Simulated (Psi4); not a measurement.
# H3O+ (oxonium): revPBE/aug-cc-pVTZ

What is the energy change on altering one bond length of H3O+ (oxonium) at revPBE/aug-cc-pVTZ? 

The results are computed with Psi4 1.11.

**1. The molecule**

H3O+ has 4 atoms, charge +1, and is taken as a singlet. As SMILES, `[OH3+]`. The shape is that of a PBE0-D4/def2-TZVP optimisation.

Bond lengths: O1–H2 0.978 Å, O1–H3 0.978 Å, O1–H4 0.978 Å. Angles: H2–O1–H3 113.0°, H2–O1–H4 113.0°, H3–O1–H4 113.0°.

**2. Energy and gradient at revPBE/aug-cc-pVTZ**

File h3o.py:

```python
import psi4

psi4.set_memory(2200000000)
psi4.set_num_threads(1)
psi4.core.set_output_file('output.dat', False)

mol = psi4.geometry("""
1 1
O      0.181970    -0.056700    -0.052760
H      0.219060     0.918440     0.015140
H     -0.408890    -0.368290    -0.767380
H      0.007860    -0.493450     0.805020
symmetry c1
no_reorient
no_com
""")

options = {'reference': 'rks', 'puream': True, 'e_convergence': 1e-09, 'd_convergence': 1e-08, 'scf_type': 'pk', 'dft_radial_points': 99, 'dft_spherical_points': 590}
psi4.set_options(options)

e_tot, wfn = psi4.gradient('revpbe/aug-cc-pVTZ', return_wfn=True)
psi4.oeprop(wfn, 'MULLIKEN_CHARGES', 'WIBERG_LOWDIN_INDICES', 'DIPOLE')
print('gradient / Eh bohr^-1')
print(e_tot.np.round(6))
print(f'energy = {wfn.energy():.10f} Eh')
for k, v in sorted(psi4.core.scalar_variables().items()):
    print(f'{k:45s} {v:18.10f}')
```

On the command line:

```bash
$ python h3o.py
```

output.dat:

```text
[...]
  Running in c1 symmetry.
[...]
  Nuclear repulsion =   13.956307360664804
[...]
  Multiplicity = 1
[...]
  Nalpha       = 5
  Nbeta        = 5
[...]
    Number of basis functions: 115
[...]
   @RKS iter   1:   -76.60365771388823    1.93997e-01   5.26793e-03 DIIS/ADIIS
[...]
   @RKS iter   8:   -76.71402143514011   -2.50111e-12   1.67321e-09 DIIS
[...]
    Orbital Energies [Eh]
    ---------------------
    Doubly Occupied:
       1A    -19.199640     2A     -1.364489     3A     -0.884483
       4A     -0.884453     5A     -0.684146
[...]
  @RKS Final Energy:   -76.71402143514011
   => Energetics <=
    Nuclear Repulsion Energy =             13.9563073606648036
    One-Electron Energy =                -128.5455732294855125
    Two-Electron Energy =                  47.2688122120588190
    DFT Exchange-Correlation Energy =      -9.3935677783782250
    Empirical Dispersion Energy =           0.0000000000000000
    VV10 Nonlocal Energy =                  0.0000000000000000
    Total Energy =                        -76.7140214351401113
[...]
  -Total Gradient:
     Atom            X                  Y                   Z
    ------   -----------------  -----------------  -----------------
       1       -0.008221476427     0.002572695860     0.002382654643
       2        0.000748019428    -0.007281481822    -0.000766189446
       3        0.005226299004     0.001896741922     0.004822144235
       4        0.002246974828     0.002812164684    -0.006438551540
[...]
 Multipole Moments:
 ------------------------------------------------------------------------------------
     Multipole            Electronic (a.u.)      Nuclear  (a.u.)        Total (a.u.)
 ------------------------------------------------------------------------------------
 L = 1.  Multiply by 2.5417464519 to convert [e a0] to [Debye]
 Dipole X            :         -2.6714558            2.4071142           -0.2643416
 Dipole Y            :          0.8324243           -0.7500323            0.0823920
 Dipole Z            :          0.7745129           -0.6978759            0.0766371
 Magnitude           :                                                    0.2872945
[...]
  Mulliken Charges: (a.u.)
   Center  Symbol    Alpha    Beta     Spin     Total
       1     O     3.88614  3.88614  0.00000  0.22771
       2     H     0.37128  0.37128  0.00000  0.25743
       3     H     0.37128  0.37128  0.00000  0.25744
       4     H     0.37129  0.37129  0.00000  0.25742
   Total alpha =  5.00000, Total beta =  5.00000, Total charge =  1.00000
  Wiberg Bond Indices using Orthogonal Lowdin Orbitals:
[...]
```

Standard output:

```text
gradient / Eh bohr^-1
[[-0.008221  0.002573  0.002383]
 [ 0.000748 -0.007281 -0.000766]
 [ 0.005226  0.001897  0.004822]
 [ 0.002247  0.002812 -0.006439]]
energy = -76.7140214351 Eh
CURRENT ENERGY                                    -76.7140214351
CURRENT REFERENCE ENERGY                          -76.7140214351
DD SOLVATION ENERGY                                 0.0000000000
DFT FUNCTIONAL TOTAL ENERGY                       -76.7140214351
DFT TOTAL ENERGY                                  -76.7140214351
DFT VV10 ENERGY                                     0.0000000000
DFT XC ENERGY                                      -9.3935677784
GRID ELECTRONS ALPHA                                4.9999999827
GRID ELECTRONS BETA                                 4.9999999827
GRID ELECTRONS TOTAL                                9.9999999654
NUCLEAR REPULSION ENERGY                           13.9563073607
ONE-ELECTRON ENERGY                              -128.5455732295
PCM POLARIZATION ENERGY                             0.0000000000
PE ENERGY                                           0.0000000000
SCF ITERATION ENERGY                              -76.7140214351
SCF ITERATIONS                                      8.0000000000
SCF TOTAL ENERGY                                  -76.7140214351
TWO-ELECTRON ENERGY                                47.2688122121
XC GRID RADIAL POINTS                              99.0000000000
XC GRID SPHERICAL POINTS                          590.0000000000
XC GRID TOTAL POINTS                           227067.0000000000
```

It took 20 s on 1 thread of Intel Xeon Platinum 8375C at 2.90GHz (Ice Lake), shared host; peak memory 0.76 GiB.

**3. The distorted shape at the same level**

File h3o.xyz:

```xyz
4
H3O
O      0.270577    -0.009973     0.054407
H      0.307667     0.965167     0.122307
H     -0.408890    -0.368290    -0.767380
H      0.096467    -0.446723     0.912187
```

File run.py:

```python
import psi4

psi4.set_memory(2200000000)
psi4.set_num_threads(1)
psi4.core.set_output_file('psi4.out', False)

with open('h3o.xyz') as f:
    atoms = ''.join(f.readlines()[2:])
geom = psi4.geometry('1 1\n' + atoms + 'symmetry c1')

options = {'basis': 'aug-cc-pVTZ', 'puream': True, 'e_convergence': 1e-09, 'd_convergence': 1e-08, 'scf_type': 'pk', 'dft_radial_points': 99, 'dft_spherical_points': 590}
psi4.set_options(options)

e_tot = psi4.gradient('REVPBE')
print('gradient / Eh bohr^-1')
print(e_tot.np.round(6))
for k, v in sorted(psi4.core.scalar_variables().items()):
    print(f'{k:45s} {v:18.10f}')
```

On the command line:

```bash
$ python run.py
```

psi4.out:

```text
[...]
  Running in c1 symmetry.
[...]
  Nuclear repulsion =   13.346052362838488
[...]
  Multiplicity = 1
[...]
  Nalpha       = 5
  Nbeta        = 5
[...]
    Number of basis functions: 115
[...]
   @RKS iter   1:   -76.59226433389702    1.61294e-01   5.16940e-03 DIIS/ADIIS
[...]
   @RKS iter   9:   -76.70261349606520   -3.48166e-12   3.97531e-09 DIIS
[...]
    Orbital Energies [Eh]
    ---------------------
    Doubly Occupied:
       1A    -19.194830     2A     -1.336690     3A     -0.871691
       4A     -0.841937     5A     -0.670008
[...]
  @RKS Final Energy:   -76.70261349606520
   => Energetics <=
    Nuclear Repulsion Energy =             13.3460523628384884
    One-Electron Energy =                -127.5425091701452658
    Two-Electron Energy =                  46.8349435446557010
    DFT Exchange-Correlation Energy =      -9.3411002334141262
    Empirical Dispersion Energy =           0.0000000000000000
    VV10 Nonlocal Energy =                  0.0000000000000000
    Total Energy =                        -76.7026134960651973
[...]
 Multipole Moments:
 ------------------------------------------------------------------------------------
     Multipole            Electronic (a.u.)      Nuclear  (a.u.)        Total (a.u.)
 ------------------------------------------------------------------------------------
 L = 1.  Multiply by 2.5417464519 to convert [e a0] to [Debye]
 Dipole X            :          0.0291633           -0.6435382           -0.6143748
 Dipole Y            :         -0.0267319            0.1419298            0.1151980
 Dipole Z            :         -0.0400503            0.0818863            0.0418360
 Magnitude           :                                                    0.6264801
[...]
  -Total Gradient:
     Atom            X                  Y                   Z
    ------   -----------------  -----------------  -----------------
       1        0.035858324712     0.029089988620     0.061546928985
       2        0.002852041229    -0.006773704098     0.000058116071
       3       -0.042980685553    -0.025095741868    -0.056296183995
       4        0.004270718538     0.002779195019    -0.005309235723
[...]
```

On the terminal:

```text
gradient / Eh bohr^-1
[[ 3.5858e-02  2.9090e-02  6.1547e-02]
 [ 2.8520e-03 -6.7740e-03  5.8000e-05]
 [-4.2981e-02 -2.5096e-02 -5.6296e-02]
 [ 4.2710e-03  2.7790e-03 -5.3090e-03]]
CURRENT ENERGY                                    -76.7026134961
CURRENT REFERENCE ENERGY                          -76.7026134961
DD SOLVATION ENERGY                                 0.0000000000
DFT FUNCTIONAL TOTAL ENERGY                       -76.7026134961
DFT TOTAL ENERGY                                  -76.7026134961
DFT VV10 ENERGY                                     0.0000000000
DFT XC ENERGY                                      -9.3411002334
GRID ELECTRONS ALPHA                                5.0000000004
GRID ELECTRONS BETA                                 5.0000000004
GRID ELECTRONS TOTAL                               10.0000000009
NUCLEAR REPULSION ENERGY                           13.3460523628
ONE-ELECTRON ENERGY                              -127.5425091701
PCM POLARIZATION ENERGY                             0.0000000000
PE ENERGY                                           0.0000000000
SCF ITERATION ENERGY                              -76.7026134961
SCF ITERATIONS                                      9.0000000000
SCF TOTAL ENERGY                                  -76.7026134961
TWO-ELECTRON ENERGY                                46.8349435447
XC GRID RADIAL POINTS                              99.0000000000
XC GRID SPHERICAL POINTS                          590.0000000000
XC GRID TOTAL POINTS                           227236.0000000000
```

It took 21 s on 1 thread of Intel Xeon Platinum 8375C at 2.90GHz (Ice Lake), shared host; peak memory 0.76 GiB.

**4. What came out**

Level: revPBE/aug-cc-pVTZ.

| quantity | value |
| --- | --- |
| first shape: total energy | -76.71402 Eh |
| first shape: HOMO energy | -18.62 eV |
| first shape: LUMO energy | -8.20 eV |
| first shape: HOMO–LUMO gap | 10.42 eV |
| first shape: largest force on an atom | 0.460 eV/Å |
| distorted shape: total energy | -76.70261 Eh |
| distorted shape: HOMO energy | -18.23 eV |
| distorted shape: LUMO energy | -8.92 eV |
| distorted shape: HOMO–LUMO gap | 9.31 eV |
| distorted shape: largest force on an atom | 3.957 eV/Å |
| energy change with the O1–H3 bond stretched from 0.978 to 1.125 Å | 0.310 eV |

With the O1–H3 bond stretched from 0.978 to 1.125 Å the energy rises by 0.31 eV (30.0 kJ/mol). The first shape isn't relaxed at this level, so the change isn't measured from a minimum. The largest force (first shape) is 0.46 eV/Å: the shape isn't a stationary point for this species at this level.
